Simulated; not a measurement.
System: α-phase Ga. Method: rVV10 (PAW).

Input file:

Input:
```yaml
crystal:
  lattice:
    - [2.355121959, -3.9566177628, 0.0]
    - [2.355121959, 3.9566177628, 0.0]
    - [0.0, 0.0, 4.7001253355]
  atoms:
    - { symbol: Ga, position: [0.1564571856, 0.8435428144, 0.9170654061] }
    - { symbol: Ga, position: [0.3435428144, 0.6564571856, 0.4170654061] }
    - { symbol: Ga, position: [0.6564571856, 0.3435428144, 0.5829345939] }
    - { symbol: Ga, position: [0.8435428144, 0.1564571856, 0.0829345939] }
basis:
  ecutwfc: 520
  ecutrho_ratio: 4
  xc_grid: 2
kpoints:
  mp_grid: { grid: [14, 14, 12] }
hamiltonian:
  xc: { exchange: rpw86, correlation: pbe }
  dispersion: rvv10
  pseudopotentials: { kind: paw }
scf:
  occupations: { method: fermi_dirac, width: 0.05 }
output:
  forces: true
  stress: true
  eigenvalues: true
relax:
  f_tol: 0.004
  escape_saddle: false
  max_steps: 80
  cell: { stress_tol: 0.02, fix: [volume] }
```

From the output:

```
Relaxation: its limit of steps is 80 (relax.max_steps)
Crystal: 4 atoms, lattice volume = 87.595 Å³
Basis set: ecut = 520 eV, 2363 PW (Γ), exchange–correlation on 72×72×72 points (8 copies of the dense FFT grid, shifted against one another)
Bands: 32, of which v1, the nominal top of the filled ones, is band 26 counted from 1 (25 counted from 0)
Symmetry: 8 space group operations
Space group: Cmce (ITA 64), of the structure as read, at distance tolerance 4.4e-5 Å
k-points: 399 of 2352
Functional: x = rpw86, c = pbe(β = 0.06672455060314922) + rvv10(b = 6.3, C = 0.0093)
SCF iter   1: F=—  HF=-15241.953649 eV  |F-HF|=—  |Δ(HF+E_count)|=         —  Δρ=1.10e-2  dr2=3.42e-2
SCF iter   2: F=—  HF=-15242.004054 eV  |F-HF|=—  |Δ(HF+E_count)|=   5.04e-2  Δρ=1.19e-2  dr2=6.69e-2
  ...
SCF 1 converged in 6 iterations: F = -15241.919871 eV  dr2 = 4.60e-8
Crystal: 4 atoms, lattice volume = 87.595 Å³
Initial density: handed on by an earlier stage of this run
SCF 2 converged in 4 iterations: F = -15241.920032 eV  dr2 = 8.80e-9
Crystal: 4 atoms, lattice volume = 87.595 Å³
Basis set: ecut = 520 eV, 2367 PW (Γ), exchange–correlation on 72×72×72 points (8 copies of the dense FFT grid, shifted against one another)
SCF 3 converged in 5 iterations: F = -15241.920050 eV  dr2 = 1.51e-10
Crystal: 4 atoms, lattice volume = 87.595 Å³
SCF 4 converged in 7 iterations: F = -15241.920063 eV  dr2 = 3.72e-13
Crystal: 4 atoms, lattice volume = 87.595 Å³
SCF iter   4: F=—  HF=-15241.920062 eV  |F-HF|=—  |Δ(HF+E_count)|=  3.60e-10  Δρ=1.45e-7  dr2=7.37e-12
SCF iter   5: F=-15241.920062 eV  HF=-15241.920062 eV  |F-HF|=7.28e-12  |Δ(HF+E_count)|=  3.46e-11  Δρ=3.05e-8  dr2=3.37e-13
SCF 5 converged in 5 iterations: F = -15241.920062 eV  dr2 = 3.37e-13
SCF converged after 5 iterations
Free energy (F): -15241.920062 eV
Internal energy: -15241.911653 eV  (E = F + TS)
E sigma→0 (E₀):  -15241.915857 eV
Fermi energy:    7.705241 eV
--- Forces (eV/Å), atoms counted from 1 ---
  atom   1  Ga    -0.00000000    -0.00018024     0.00009754
  atom   2  Ga     0.00000000     0.00018024     0.00009754
  atom   3  Ga    -0.00000000    -0.00018024    -0.00009754
  atom   4  Ga     0.00000000     0.00018024    -0.00009754
--- Stress (GPa, compression-positive) ---
       -1.482191       0.000000      -0.000000
        0.000000      -1.480003       0.000000
       -0.000000       0.000000      -1.479270
  P = ⅓ Tr σ = -1.4805 GPa (-14.805 kbar)
```

The cell is one volume of an energy–volume scan, off the minimum.

The PAW data were made under PBE.

Note: the cell is over a tenth larger than the published one, but this is not the level's equilibrium volume. The scan holds the volume fixed, and the negative pressure shows that the cell is stretched past the level's own minimum.

Cost on a shared machine: about 6 core-minutes (a rough figure).

The program is a code for electronic structure.
